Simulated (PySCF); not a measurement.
# One shape, several levels: [BPH5]− (SMILES [BH3-]P)

We compute a comparison of 6 runs (B2PLYP/STO-3G, M06-2X/STO-3G, PBE/STO-3G, r2SCAN/STO-3G, CCSDTQ/STO-3G, NEVPT2(2,2)/STO-3G) of [BPH5]−. Input form: a Python script.

Program for the calculation: PySCF 2.14.0.

### Step 1. The molecule

The species is [BPH5]− (7 atoms), meant as a singlet with charge -1. SMILES: `[BH3-]P`. Geometry: relaxed at GFN2-xTB.

Bond lengths: B1–P2 1.992 Å, B1–H3 1.212 Å, B1–H4 1.212 Å, B1–H5 1.210 Å, P2–H6 1.385 Å, P2–H7 1.385 Å. Angles: B1–P2–H6 99.5°, B1–P2–H7 99.7°, P2–B1–H3 106.1°, P2–B1–H4 106.1°, P2–B1–H5 108.9°, H6–P2–H7 90.6°, H3–B1–H4 110.9°, H3–B1–H5 112.3°, H4–B1–H5 112.2°.

### Step 2. The energy at B2PLYP/STO-3G (run 1)

input.xyz reads:

```xyz
7

B     -0.506120    -0.519900    -0.363840
P      0.697480     0.300190     0.995330
H     -1.584360    -0.644230     0.174420
H     -0.027360    -1.601150    -0.627340
H     -0.557520     0.205550    -1.330350
H      0.219110     1.599520     0.971100
H      1.758760     0.660030     0.180690
```

input.py reads:

```python
# [BH3-]P
from pyscf import gto, dft, mp

system = gto.M(
    atom='input.xyz',
    verbose=3,
    basis='sto-3g',
    spin=0,
    charge=-1,
    max_memory=1860,
)

myscf = dft.RKS(system, xc='0.53*HF + 0.47*B88, 0.73*LYP')
myscf.grids.level = 5
myscf.conv_tol = 1e-10
myscf.kernel()
if not myscf.converged:
    myscf = myscf.newton().run(myscf.mo_coeff, myscf.mo_occ)

pt = mp.MP2(myscf, frozen=6).run()
energy = myscf.e_tot + 0.27 * pt.e_corr
print('PT2 part  %.8f' % (0.27 * pt.e_corr))
print(f'total energy: {energy:.8f} hartree')
```

On the command line:

```sh
$ OMP_NUM_THREADS=1 python input.py
```

The log of the run:

```text
converged SCF energy = -364.681614708838
E(RMP2) = -364.779101800049  E_corr = -0.0974870912114616
E(SCS-RMP2) = -364.794750839664  E_corr = -0.113136130826351
PT2 part  -0.02632151
total energy: -364.70793622 hartree
```

Wall time 4.8 s (1 thread of Arm Neoverse N1, shared host); peak memory 0.2 GiB.

### Step 3. A single-point energy at M06-2X/STO-3G (run 2)

input.py reads:

```python
from pyscf import gto, dft

mol = gto.Mole()
mol.atom = '''
B     -0.956428    -0.982469    -0.687558
P      1.318046     0.567277     1.880901
H     -2.994006    -1.217418     0.329606
H     -0.051703    -3.025735    -1.185501
H     -1.053560     0.388433    -2.513997
H      0.414058     3.022655     1.835113
H      3.323575     1.247276     0.341455
'''
mol.charge = -1
mol.spin = 0
mol.basis = 'sto-3g'
mol.unit = 'bohr'
mol.verbose = 4
mol.max_memory = 1860
mol.build()

myscf = dft.RKS(mol, xc='m06-2x')
myscf.grids.level = 5
myscf.conv_tol = 1e-10
myscf.kernel()
if not myscf.converged:
    myscf = myscf.newton().run(myscf.mo_coeff, myscf.mo_occ)

energy = myscf.e_tot
print(f'total energy: {energy:.8f} hartree')
```

On the command line:

```sh
$ OMP_NUM_THREADS=1 python input.py
```

The log of the run:

```text
PySCF version 2.14.0

[... 70 lines left out ...]
converged SCF energy = -364.943463872377
total energy: -364.94346387 hartree
```

It took 6 s on 1 thread of Arm Neoverse N1, shared host; peak memory 0.21 GiB.

Runs 3 to 4 aren't shown in full; the table further down has their settings and results.

### Step 4. The energy at CCSDTQ/STO-3G (run 5)

run.py reads:

```python
# [BH3-]P
from pyscf import gto, cc

mol = gto.M(
    atom='''
B     -0.956428    -0.982469    -0.687558
P      1.318046     0.567277     1.880901
H     -2.994006    -1.217418     0.329606
H     -0.051703    -3.025735    -1.185501
H     -1.053560     0.388433    -2.513997
H      0.414058     3.022655     1.835113
H      3.323575     1.247276     0.341455
''',
    verbose=4,
    unit='bohr',
    basis='sto-3g',
    max_memory=1860,
    charge=-1,
)

mf = mol.RHF()
mf.conv_tol = 1e-10
mf.kernel()
if not mf.converged:
    mf = mf.newton().run(mf.mo_coeff, mf.mo_occ)

mycc = cc.CCSDTQ(mf, frozen=6)
mycc.kernel()
energy = mycc.e_tot
print('Final energy', energy)
```

On the command line:

```sh
$ OMP_NUM_THREADS=1 python run.py
```

The log of the run:

```text
PySCF version 2.14.0

[... 57 lines left out ...]
converged SCF energy = -364.073224421824
[... 19 lines left out ...]
Init t2, MP2 energy = -364.149989697930  E_corr(MP2) -0.076765276107
[... 11 lines left out ...]
RCCSDTQ converged
[... 3 lines left out ...]
Final energy -364.1830155724992
```

Run time: 31 s. Hardware: 1 thread of Arm Neoverse N1, shared host; peak memory 0.17 GiB.

### Step 5. The energy at NEVPT2(2,2)/STO-3G (run 6)

calc.py reads:

```python
import numpy
from pyscf import gto, scf, mp, mcscf, mrpt

mol = gto.M(
    atom=[
    ('B', (-0.506120, -0.519900, -0.363840)),
    ('P', (0.697480, 0.300190, 0.995330)),
    ('H', (-1.584360, -0.644230, 0.174420)),
    ('H', (-0.027360, -1.601150, -0.627340)),
    ('H', (-0.557520, 0.205550, -1.330350)),
    ('H', (0.219110, 1.599520, 0.971100)),
    ('H', (1.758760, 0.660030, 0.180690)),
],
    spin=0,
    basis='sto-3g',
    verbose=3,
    max_memory=1860,
    charge=-1,
)

myscf = scf.RHF(mol)
myscf.conv_tol = 1e-10
myscf.kernel()
if not myscf.converged:
    myscf = myscf.newton().run(myscf.mo_coeff, myscf.mo_occ)

pt = mp.MP2(scf.addons.convert_to_uhf(myscf)).run()
noons, natorbs = mcscf.addons.make_natural_orbitals(pt)
print('natural occupations', numpy.round(noons[:40], 4))
cas = mcscf.CASSCF(myscf, 2, 2)
cas.fix_spin_(ss=0.0)
cas.natorb = True
cas.kernel(natorbs)
e_pt2 = mrpt.NEVPT(cas).kernel()
energy = cas.e_tot + e_pt2
print('E(%s) = %.9f' % ('NEVPT2', energy))
```

On the command line:

```sh
$ OMP_NUM_THREADS=1 python calc.py
```

The log of the run:

```text
converged SCF energy = -364.073224403257
E(UMP2) = -364.15231028836  E_corr = -0.0790858851034983
E(SCS-UMP2) = -364.164616047961  E_corr = -0.0913916447044677
natural occupations [2.     2.     1.9999 1.9999 1.9999 1.9999 1.9964 1.9918 1.9903 1.9892
 1.9891 1.987  1.9853 0.0156 0.0147 0.0112 0.0101 0.01   0.0098]
CASSCF energy = -364.089791226982
CASCI E = -364.089791226982  E(CI) = -0.957526042529764  S^2 = 0.0000000
Sr    (-1)',   E = -0.00000000000001
Si    (+1)',   E = -0.00000000000189
Sijrs (0)  ,   E = -0.06159127049069
Sijr  (+1) ,   E = -0.00192053903683
Srsi  (-1) ,   E = -0.00068255598676
Srs   (-2) ,   E = -0.00007949162449
Sij   (+2) ,   E = -0.00104005455381
Sir   (0)' ,   E = -0.00228353826361
Nevpt2 Energy = -0.067597449958086
E(NEVPT2) = -364.157388677
```

Wall time 2.4 s (1 thread of Arm Neoverse N1, shared host); peak memory 0.12 GiB.

### Step 6. All runs side by side

| run | level | frozen core orbitals | integration grid | energy (Eh) | HOMO energy (eV) | LUMO energy (eV) | HOMO–LUMO gap (eV) | wall time |
| --- | --- | --- | --- | --- | --- | --- | --- | --- |
| 1 | B2PLYP/STO-3G | 6 | 5 | -364.707936 | 2.01 | 16.73 | 14.73 | 4.8 s |
| 2 | M06-2X/STO-3G | – | 5 | -364.943464 | 1.96 | 15.91 | 13.95 | 6 s |
| 3 | PBE/STO-3G | – | 5 | -364.707496 | 4.53 | 13.50 | 8.97 | 4.8 s |
| 4 | r2SCAN/STO-3G | – | 5 | -364.898619 | 4.22 | 13.83 | 9.61 | 6.6 s |
| 5 | CCSDTQ/STO-3G | 6 | – | -364.183016 | 0.12 | 20.02 | 19.90 | 31 s |
| 6 | NEVPT2(2,2)/STO-3G | – | – | -364.157389 | 0.12 | 20.02 | 19.90 | 2.4 s |

### Step 7. What came out

```
                                                    quantity          value
                                         run 6: total energy  -364.15739 Eh
                  run 6: HOMO energy (Hartree–Fock orbitals)        0.12 eV
                  run 6: LUMO energy (Hartree–Fock orbitals)       20.02 eV
run 6: HOMO–LUMO gap (to an unbound level, set by the basis)       19.90 eV
```

In words: Over runs 1, 2, 3, 4 the HOMO–LUMO gap runs from 8.97 eV (PBE/STO-3G) to 14.73 eV (B2PLYP/STO-3G). The empty levels of an anion lie above zero and hang on the basis. A double hybrid's value is that of its SCF part. Totals of different functionals can't be ranked against each other. In runs 1, 2, 3, 4, 5, 6 the HOMO lies above zero, so the outermost electron may be held by the basis alone. In runs 1, 2, 3, 4, 5, 6 the basis is minimal, so the values are rough. All runs together took 56 s, the longest 31 s.
